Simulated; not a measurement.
Nudged elastic band run: C$_{3}$H$_{5}$ClO

input.yaml

```yaml
crystal:
  periodic: [false, false, false]
  atoms:
    - { symbol: C, position_ang: [-0.743646, -0.061296, 1.110846] }
    - { symbol: C, position_ang: [-0.019412, 0.480037, -0.102967] }
    - { symbol: O, position_ang: [1.449445, 0.438317, -0.072133] }
    - { symbol: C, position_ang: [0.786962, -0.360784, -1.012865] }
    - { symbol: Cl, position_ang: [0.956553, 0.074882, -2.762085] }
    - { symbol: H, position_ang: [-0.681989, 0.658275, 1.953537] }
    - { symbol: H, position_ang: [-0.305759, -1.022166, 1.444705] }
    - { symbol: H, position_ang: [-1.817589, -0.220114, 0.880119] }
    - { symbol: H, position_ang: [-0.415909, 1.417298, -0.538317] }
    - { symbol: H, position_ang: [0.874345, -1.455549, -0.89784] }
basis:
  gaussian: { orbitals: def2-SVP }
hamiltonian:
  xc: blyp
neb:
  order_check: false
  images: 7
  f_tol: 0.03
  max_iterations: 60
  final_atoms:
    - { symbol: C, position_ang: [-0.76430203, -0.12083733, 0.92735224] }
    - { symbol: C, position_ang: [0.15965518, 0.32589587, -0.20541347] }
    - { symbol: O, position_ang: [1.57732622, 0.21922704, 0.1125499] }
    - { symbol: C, position_ang: [0.22767371, -0.6442158, -1.37282252] }
    - { symbol: Cl, position_ang: [0.1327655, 0.20831375, -2.89363358] }
    - { symbol: H, position_ang: [-0.5579638, 0.47583692, 1.83901364] }
    - { symbol: H, position_ang: [-0.61544545, -1.19549251, 1.15692651] }
    - { symbol: H, position_ang: [-1.82770501, 0.02549385, 0.64526034] }
    - { symbol: H, position_ang: [0.00099777, 1.39485298, -0.46176365] }
    - { symbol: H, position_ang: [1.7499989, -0.74017478, 0.25553059] }
  initial_path:
    images:
      - { positions_ang: [[-0.743646, -0.061296, 1.110846], [-0.019412, 0.480037, -0.102967], [1.449445, 0.438317, -0.072133], [0.786962, -0.360784, -1.012865], [0.956553, 0.074882, -2.762085], [-0.681989, 0.658275, 1.953537], [-0.305759, -1.022166, 1.444705], [-1.817589, -0.220114, 0.880119], [-0.415909, 1.417298, -0.538317], [0.874345, -1.455549, -0.89784]] }
      - { positions_ang: [[-0.74271849, -0.07331747, 1.09436558], [-0.02284893, 0.47646671, -0.11006901], [1.41902735, 0.35996334, -0.09462616], [0.74207575, -0.38577902, -1.05374893], [0.89405964, 0.07866278, -2.77877316], [-0.6705474, 0.64775221, 1.94098647], [-0.33645256, -1.03311456, 1.41423033], [-1.8155454, -0.18601714, 0.8611689], [-0.38517397, 1.4356114, -0.49359845], [1.001125, -1.37132825, -0.77693557]] }
      - { positions_ang: [[-0.74179098, -0.08533894, 1.07788516], [-0.02628586, 0.47289643, -0.11717101], [1.3886097, 0.28160968, -0.11711933], [0.6971895, -0.41077404, -1.09463285], [0.83156628, 0.08244355, -2.79546132], [-0.6591058, 0.63722942, 1.92843594], [-0.36714612, -1.04406312, 1.38375567], [-1.81350179, -0.15192028, 0.84221879], [-0.35443893, 1.4539248, -0.4488799], [1.127905, -1.2871075, -0.65603114]] }
      - { positions_ang: [[-0.74086347, -0.09736041, 1.06140474], [-0.02972279, 0.46932614, -0.12427302], [1.35819205, 0.20325602, -0.13961249], [0.65230326, -0.43576907, -1.13551678], [0.76907293, 0.08622433, -2.81214948], [-0.6476642, 0.62670663, 1.9158854], [-0.39783968, -1.05501167, 1.353281], [-1.81145819, -0.11782342, 0.82326869], [-0.3237039, 1.4722382, -0.40416135], [1.254685, -1.20288675, -0.53512672]] }
      - { positions_ang: [[-0.73993596, -0.10938189, 1.04492433], [-0.03315972, 0.46575585, -0.13137503], [1.3277744, 0.12490236, -0.16210565], [0.60741701, -0.46076409, -1.17640071], [0.70657957, 0.0900051, -2.82883764], [-0.63622261, 0.61618385, 1.90333487], [-0.42853324, -1.06596023, 1.32280633], [-1.80941459, -0.08372656, 0.80431858], [-0.29296886, 1.4905516, -0.35944279], [1.381465, -1.11866599, -0.41422229]] }
      - { positions_ang: [[-0.74602748, -0.11224575, 1.0155313], [0.01504401, 0.43079086, -0.14988464], [1.39016235, 0.14848353, -0.09344177], [0.51248118, -0.50662702, -1.22550616], [0.56312605, 0.11958227, -2.84503663], [-0.61665791, 0.58109711, 1.88725456], [-0.47526129, -1.0983433, 1.28133638], [-1.81398719, -0.05642146, 0.76455402], [-0.2194772, 1.46662694, -0.38502301], [1.47359848, -1.02404319, -0.24678407]] }
      - { positions_ang: [[-0.752119, -0.11510961, 0.98613828], [0.06324773, 0.39582586, -0.16839425], [1.45255031, 0.1720647, -0.02477788], [0.41754536, -0.55248994, -1.27461161], [0.41967254, 0.14915943, -2.86123561], [-0.5970932, 0.54601038, 1.87117426], [-0.52198934, -1.13072637, 1.23986642], [-1.8185598, -0.02911635, 0.72478946], [-0.14598554, 1.44270229, -0.41060322], [1.56573195, -0.92942039, -0.07934585]] }
      - { positions_ang: [[-0.75821051, -0.11797347, 0.95674526], [0.11145146, 0.36086087, -0.18690386], [1.51493826, 0.19564587, 0.04388601], [0.32260954, -0.59835287, -1.32371707], [0.27621902, 0.17873659, -2.87743459], [-0.5775285, 0.51092365, 1.85509395], [-0.5687174, -1.16310944, 1.19839647], [-1.8231324, -0.00181125, 0.6850249], [-0.07249388, 1.41877764, -0.43618343], [1.65786542, -0.83479758, 0.08809237]] }
      - { positions_ang: [[-0.76430203, -0.12083733, 0.92735224], [0.15965518, 0.32589587, -0.20541347], [1.57732622, 0.21922704, 0.1125499], [0.22767371, -0.6442158, -1.37282252], [0.1327655, 0.20831375, -2.89363358], [-0.5579638, 0.47583692, 1.83901364], [-0.61544545, -1.19549251, 1.15692651], [-1.82770501, 0.02549385, 0.64526034], [0.00099777, 1.39485298, -0.46176365], [1.7499989, -0.74017478, 0.25553059]] }
```

Launched with:

```bash
$ dft run input.yaml --threads 2 --pin off --max-ram 3072MiB --backend cpu --events-out ev --progress --plain --runs-dir out
```

Output, in part (warnings, iteration lines, the closing report on the highest movable image, with atoms numbered from 0):

```
NEB end point (image 0): max|allowed force component| = 1.841e-2 eV/Å (the criterion of neb.relax_end_points is 1.000e-2)
NEB end point (image 8): max|allowed force component| = 8.179e-3 eV/Å (the criterion of neb.relax_end_points is 1.000e-2)
NEB iter   1: max|band force component| = 6.944e0 eV/Å  barrier→ = 3.8538 eV  barrier← = 1.5348 eV  Δτ_max = 0.1950 Å  (264 SCF iters)
NEB iter   2: max|band force component| = 4.941e0 eV/Å  barrier→ = 3.0907 eV  barrier← = 0.7717 eV  Δτ_max = 0.1967 Å  (247 SCF iters)
NEB iter   3: max|band force component| = 1.418e0 eV/Å  barrier→ = 2.8024 eV  barrier← = 0.4835 eV  Δτ_max = 0.1103 Å  (237 SCF iters)
NEB iter   4: max|band force component| = 9.109e-1 eV/Å  barrier→ = 2.6995 eV  barrier← = 0.3806 eV  Δτ_max = 0.0690 Å  (215 SCF iters)
NEB iter   5: max|band force component| = 5.115e-1 eV/Å  barrier→ = 2.6465 eV  barrier← = 0.3276 eV  CI = image 5  Δτ_max = 0.0802 Å  (220 SCF iters)
NEB iter   6: max|band force component| = 5.324e-1 eV/Å  barrier→ = 2.6664 eV  barrier← = 0.3475 eV  CI = image 5  Δτ_max = 0.0401 Å  (218 SCF iters)
NEB iter   7: max|band force component| = 3.692e-1 eV/Å  barrier→ = 2.6636 eV  barrier← = 0.3446 eV  CI = image 5  Δτ_max = 0.0401 Å  (221 SCF iters)
NEB iter   8: max|band force component| = 8.427e-2 eV/Å  barrier→ = 2.6625 eV  barrier← = 0.3435 eV  CI = image 5  Δτ_max = 0.0183 Å  (221 SCF iters)
NEB iter   9: max|band force component| = 4.624e-2 eV/Å  barrier→ = 2.6624 eV  barrier← = 0.3434 eV  CI = image 5  Δτ_max = 0.0038 Å  (225 SCF iters)
NEB iter  10: max|band force component| = 6.645e-2 eV/Å  barrier→ = 2.6623 eV  barrier← = 0.3434 eV  CI = image 5  Δτ_max = 0.0019 Å  (224 SCF iters)
NEB iter  11: max|band force component| = 2.431e-2 eV/Å  barrier→ = 2.6623 eV  barrier← = 0.3434 eV  CI = image 5  Δτ_max = 0.0000 Å  (389 SCF iters)
Total energy: -17748.40995205 eV, -652.2420354335 hartree
Atom 0 at    -0.791143    -0.089377     1.028142 Å, force    -0.004421    -0.001273    -0.003538 eV/Å
Atom 1 at     0.083626     0.376693    -0.126557 Å, force    -0.018741     0.007143     0.002243 eV/Å
Atom 2 at     1.515829     0.226074     0.069972 Å, force     0.024237     0.002954     0.005786 eV/Å
Atom 3 at     0.419413    -0.603529    -1.231229 Å, force    -0.002891    -0.003355     0.000819 eV/Å
Atom 4 at     0.518862     0.084727    -2.838758 Å, force     0.001188     0.002459    -0.005202 eV/Å
Atom 5 at    -0.610315     0.542509     1.921568 Å, force     0.001451     0.000939     0.000332 eV/Å
Atom 6 at    -0.570658    -1.142619     1.289284 Å, force     0.000467    -0.000058    -0.000546 eV/Å
Atom 7 at    -1.864453    -0.008646     0.757587 Å, force    -0.000403     0.000410     0.002609 eV/Å
Atom 8 at    -0.135705     1.410683    -0.459462 Å, force    -0.004276    -0.000822    -0.001530 eV/Å
Atom 9 at     1.517545    -0.847615    -0.407547 Å, force     0.003388    -0.008397    -0.000974 eV/Å
Dipole moment:    -0.270109     0.105584     0.122782 e Å
```

The run converged. A vibrational analysis at the climbing image gives one clearly imaginary mode, 1254i cm⁻¹: a first-order saddle point. The orbitals stay closed-shell, which can raise the energy where a bond breaks towards radicals; this wasn't checked here.

Final band (atoms are numbered from 1 in the order of the input):

| image | path coordinate (Å) | energy (kJ/mol) | O3–C4 (Å) | C4–H10 (Å) | O3–H10 (Å) |
| --- | --- | --- | --- | --- | --- |
| 0 | 0.00 | 0.0 | 1.40 | 1.10 | 2.14 |
| 1 | 0.33 | 2.9 | 1.40 | 1.10 | 2.12 |
| 2 | 0.67 | 24.7 | 1.44 | 1.09 | 2.01 |
| 3 | 1.00 | 105.8 | 1.61 | 1.09 | 1.78 |
| 4 | 1.34 | 201.0 | 1.79 | 1.16 | 1.51 |
| 5 | 1.67 | 256.9 | 1.89 | 1.39 | 1.18 |
| 6 | 1.99 | 237.0 | 2.03 | 1.76 | 1.02 |
| 7 | 2.32 | 226.1 | 2.12 | 2.05 | 0.99 |
| 8 | 2.64 | 223.7 | 2.18 | 2.23 | 0.99 |

Run time: 80 s on 2 threads of Intel(R) Xeon(R) 6975P-C (Granite Rapids), with other jobs on the host, peak memory 0.14 GiB.
